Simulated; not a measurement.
# Nudged elastic band run: BH$_{8}$NSi

Input:

```yaml
crystal:
  periodic: [false, false, false]
  atoms:
    - { symbol: B, position_ang: [0.139793, -0.297326, 0.014549] }
    - { symbol: H, position_ang: [0.396873, 0.692264, 0.678769] }
    - { symbol: H, position_ang: [1.110107, -0.752494, -0.57325] }
    - { symbol: H, position_ang: [-0.849692, -0.184015, -0.687321] }
    - { symbol: "N", position_ang: [-0.269229, -1.491207, 1.162747] }
    - { symbol: H, position_ang: [-0.718802, -2.248394, 0.669082] }
    - { symbol: Si, position_ang: [1.187425, -2.087467, 2.070043] }
    - { symbol: H, position_ang: [1.9412, -2.951351, 1.14061] }
    - { symbol: H, position_ang: [1.952193, -0.913019, 2.525576] }
    - { symbol: H, position_ang: [0.708922, -2.878471, 3.233206] }
    - { symbol: H, position_ang: [-0.973292, -1.103523, 1.772988] }
basis:
  gaussian: { orbitals: cc-pVDZ }
hamiltonian:
  xc: hf
neb:
  order_check: false
  images: 1
  f_tol: 0.03
  max_iterations: 60
  climbing: false
  final_atoms:
    - { symbol: B, position_ang: [0.47011262, -0.96949499, -0.37140759] }
    - { symbol: H, position_ang: [-1.75887726, 1.75534195, 2.10349686] }
    - { symbol: H, position_ang: [1.44013751, -0.26122226, -0.33066396] }
    - { symbol: H, position_ang: [-0.39137598, -0.7792359, -1.18843985] }
    - { symbol: "N", position_ang: [0.34188079, -2.0272537, 0.54269326] }
    - { symbol: H, position_ang: [-0.49155558, -2.58123449, 0.45803184] }
    - { symbol: Si, position_ang: [1.45940566, -2.50352798, 1.82129557] }
    - { symbol: H, position_ang: [1.87872967, -3.91806764, 1.63513136] }
    - { symbol: H, position_ang: [2.63558683, -1.60674179, 1.76636734] }
    - { symbol: H, position_ang: [0.79927726, -2.4013791, 3.15021668] }
    - { symbol: H, position_ang: [-1.75782354, 1.07781288, 2.42027748] }
  initial_path:
    images:
      - { positions_ang: [[0.139793, -0.297326, 0.014549], [0.396873, 0.692264, 0.678769], [1.110107, -0.752494, -0.57325], [-0.849692, -0.184015, -0.687321], [-0.269229, -1.491207, 1.162747], [-0.718802, -2.248394, 0.669082], [1.187425, -2.087467, 2.070043], [1.9412, -2.951351, 1.14061], [1.952193, -0.913019, 2.525576], [0.708922, -2.878471, 3.233206], [-0.973292, -1.103523, 1.772988]] }
      - { positions_ang: [[-0.12917299, -0.04332401, 0.00699626], [-0.10825018, -0.04286595, 1.54685405], [0.88898173, 0.04907071, -0.60192035], [-1.16349533, -0.13607269, -0.57397725], [0.11328078, -1.78301533, 0.58757329], [-0.34197913, -2.58466796, 0.06454871], [1.13362091, -2.11807341, 2.05694605], [1.447907, -3.54255725, 2.11760539], [2.3726498, -1.35009405, 1.97537635], [0.39998875, -1.73081857, 3.25840911], [0.01196666, -0.93258447, 1.5685874]] }
      - { positions_ang: [[0.47011262, -0.96949499, -0.37140759], [-1.75887726, 1.75534195, 2.10349686], [1.44013751, -0.26122226, -0.33066396], [-0.39137598, -0.7792359, -1.18843985], [0.34188079, -2.0272537, 0.54269326], [-0.49155558, -2.58123449, 0.45803184], [1.45940566, -2.50352798, 1.82129557], [1.87872967, -3.91806764, 1.63513136], [2.63558683, -1.60674179, 1.76636734], [0.79927726, -2.4013791, 3.15021668], [-1.75782354, 1.07781288, 2.42027748]] }
```

Run as:

```bash
$ dft run input.yaml --threads 1 --pin off --max-ram 2048MiB --backend cpu --events-out ev --progress --plain --runs-dir out
```

Output, in part (warnings, iteration lines, the closing report on the highest movable image, with atoms numbered from 0):

```
NEB end point (image 0): max|allowed force component| = 2.757e-2 eV/Å (the criterion of neb.relax_end_points is 1.000e-2)
NEB end point (image 2): max|allowed force component| = 1.269e-2 eV/Å (the criterion of neb.relax_end_points is 1.000e-2)
NEB iter   1: max|band force component| = 5.637e0 eV/Å  barrier→ = 5.6142 eV  barrier← = 5.9330 eV  Δτ_max = 0.1979 Å  (101 SCF iters)
NEB iter   2: max|band force component| = 5.193e0 eV/Å  barrier→ = 4.3204 eV  barrier← = 4.6392 eV  Δτ_max = 0.1926 Å  (32 SCF iters)
NEB iter   3: max|band force component| = 4.829e0 eV/Å  barrier→ = 4.1959 eV  barrier← = 4.5147 eV  Δτ_max = 0.1994 Å  (32 SCF iters)
NEB iter   4: max|band force component| = 4.288e0 eV/Å  barrier→ = 3.4245 eV  barrier← = 3.7433 eV  Δτ_max = 0.1973 Å  (31 SCF iters)
NEB iter   5: max|band force component| = 3.489e0 eV/Å  barrier→ = 2.1260 eV  barrier← = 2.4448 eV  Δτ_max = 0.1921 Å  (30 SCF iters)
NEB iter   6: max|band force component| = 2.551e0 eV/Å  barrier→ = 1.3031 eV  barrier← = 1.6219 eV  Δτ_max = 0.2000 Å  (29 SCF iters)
NEB iter   7: max|band force component| = 1.631e0 eV/Å  barrier→ = 0.8051 eV  barrier← = 1.1239 eV  Δτ_max = 0.1971 Å  (31 SCF iters)
NEB iter   8: max|band force component| = 1.663e0 eV/Å  barrier→ = 0.4636 eV  barrier← = 0.7824 eV  Δτ_max = 0.0996 Å  (31 SCF iters)
NEB iter   9: max|band force component| = 1.540e0 eV/Å  barrier→ = 0.2898 eV  barrier← = 0.6086 eV  Δτ_max = 0.1005 Å  (31 SCF iters)
NEB iter  10: max|band force component| = 1.040e0 eV/Å  barrier→ = 0.1378 eV  barrier← = 0.4566 eV  Δτ_max = 0.1018 Å  (30 SCF iters)
NEB iter  11: max|band force component| = 3.068e-1 eV/Å  barrier→ = 0.0031 eV  barrier← = 0.3219 eV  Δτ_max = 0.1989 Å  (31 SCF iters)
NEB iter  12: max|band force component| = 4.291e-1 eV/Å  barrier→ = 0.0000 eV  barrier← = 0.3188 eV  Δτ_max = 0.1000 Å  (29 SCF iters)
NEB iter  13: max|band force component| = 4.938e-1 eV/Å  barrier→ = 0.0000 eV  barrier← = 0.3188 eV  Δτ_max = 0.0501 Å  (30 SCF iters)
NEB iter  14: max|band force component| = 3.472e-1 eV/Å  barrier→ = 0.0000 eV  barrier← = 0.3188 eV  Δτ_max = 0.0500 Å  (32 SCF iters)
NEB iter  15: max|band force component| = 1.745e-1 eV/Å  barrier→ = 0.0000 eV  barrier← = 0.3188 eV  Δτ_max = 0.1000 Å  (32 SCF iters)
NEB iter  16: max|band force component| = 1.519e-1 eV/Å  barrier→ = 0.0000 eV  barrier← = 0.3188 eV  Δτ_max = 0.0999 Å  (31 SCF iters)
NEB iter  17: max|band force component| = 1.059e-1 eV/Å  barrier→ = 0.0000 eV  barrier← = 0.3188 eV  Δτ_max = 0.0999 Å  (31 SCF iters)
NEB iter  18: max|band force component| = 7.371e-2 eV/Å  barrier→ = 0.0000 eV  barrier← = 0.3188 eV  Δτ_max = 0.0999 Å  (30 SCF iters)
NEB iter  19: max|band force component| = 5.682e-2 eV/Å  barrier→ = 0.0000 eV  barrier← = 0.3188 eV  Δτ_max = 0.0775 Å  (30 SCF iters)
NEB iter  20: max|band force component| = 1.127e-1 eV/Å  barrier→ = 0.0000 eV  barrier← = 0.3188 eV  Δτ_max = 0.0284 Å  (32 SCF iters)
NEB iter  21: max|band force component| = 7.845e-2 eV/Å  barrier→ = 0.0000 eV  barrier← = 0.3188 eV  Δτ_max = 0.0201 Å  (23 SCF iters)
NEB iter  22: max|band force component| = 6.684e-2 eV/Å  barrier→ = 0.0000 eV  barrier← = 0.3188 eV  Δτ_max = 0.0216 Å  (23 SCF iters)
NEB iter  23: max|band force component| = 4.231e-2 eV/Å  barrier→ = 0.0000 eV  barrier← = 0.3188 eV  Δτ_max = 0.0142 Å  (23 SCF iters)
NEB iter  24: max|band force component| = 1.930e-2 eV/Å  barrier→ = 0.0000 eV  barrier← = 0.3188 eV  Δτ_max = 0.0000 Å  (56 SCF iters)
Total energy: -10142.35511979 eV, -372.7246759169 hartree
Atom 0 at     0.139793    -0.297326     0.014549 Å, force    -0.013552     0.007369    -0.018572 eV/Å
Atom 1 at     0.396873     0.692264     0.678769 Å, force    -0.006559    -0.027565    -0.005825 eV/Å
Atom 2 at     1.110107    -0.752494    -0.573250 Å, force    -0.021431    -0.001667     0.020432 eV/Å
Atom 3 at    -0.849692    -0.184015    -0.687321 Å, force     0.021457     0.000828     0.014881 eV/Å
Atom 4 at    -0.269229    -1.491207     1.162747 Å, force     0.016727     0.009888    -0.011914 eV/Å
Atom 5 at    -0.718802    -2.248394     0.669082 Å, force     0.000736     0.006832     0.000267 eV/Å
Atom 6 at     1.187425    -2.087467     2.070043 Å, force    -0.010453     0.005566     0.004965 eV/Å
Atom 7 at     1.941200    -2.951351     1.140610 Å, force     0.000334     0.007532     0.002523 eV/Å
Atom 8 at     1.952193    -0.913019     2.525576 Å, force     0.000302    -0.002845    -0.003032 eV/Å
Atom 9 at     0.708922    -2.878471     3.233206 Å, force    -0.000194    -0.005451    -0.001511 eV/Å
Atom 10 at    -0.973292    -1.103523     1.772988 Å, force     0.012633    -0.000486    -0.002216 eV/Å
Dipole moment:    -0.201128    -0.745765     0.729280 e Å
```

The forces met the threshold. The highest image is an end point: on this band no image between the ends rises above it. So few images can step over the top or miss a turn of the path. The orbitals stay closed-shell, which can raise the energy where a bond breaks towards radicals; this wasn't checked here.

Final band (atoms are numbered from 1 in the order of the input):

```tsv
image	path coordinate (Å)	energy (eV)	B1–H2 (Å)	N5–H11 (Å)	H2–H11 (Å)
0	0.00	0.000	1.22	1.01	2.51
1	2.58	-0.237	2.92	2.86	0.75
2	5.16	-0.319	4.30	4.19	0.75
```

Time of the run: 37 s on 1 thread of Arm Neoverse V1 (shared host), peak memory 0.14 GiB.
